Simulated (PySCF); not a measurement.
H2S, triplet, at the geometry of the source list (a higher spin typed on purpose: for a closed-shell molecule this is an excited state). Base run: PySCF with CAMB3LYP/3-21G.

PySCF was given this input:
```python
from pyscf import gto, scf, dft

mol = gto.Mole()
mol.atom = '''
    S    -0.036100    0.612300   -0.000000
    H    -0.937100   -0.362400   -0.000000
    H     0.973200   -0.249900    0.000000
'''
mol.basis = '3-21g'
mol.charge = 0
mol.spin = 2
mol.verbose = 4
mol.build()

mf = dft.UKS(mol)
mf.xc = 'camb3lyp'
mf.kernel()
```

Each row names what was changed in the base input (with any setting that the change needs).

```csv
change,ΔE vs base (mEh),grid points,electrons on the grid
base,0.000,38496,18.00000
grids.prune = dft.gen_grid.sg1_prune,-0.009,15048,18.00001
"grids.atom_grid = (50, 194)",0.002,19672,18.00001
grids.radi_method = gauss_chebyshev,0.000,37960,18.00000
"grids.atom_grid = (30, 110)",-0.385,7368,18.00026
grids.radi_method = mura_knowles,0.000,36768,18.00000
grids.level = 4,0.000,60112,18.00000
grids.level = 0,10.114,2864,18.00184
"grids.atom_grid = (99, 590)",0.000,96296,18.00000
small_rho_cutoff = 0,0.000,38496,18.00000
grids.level = 5,0.000,90128,18.00000
```

Open shells are given as the SCF converged; they aren't shown to be the lowest states, and a large step between rows can be another state.
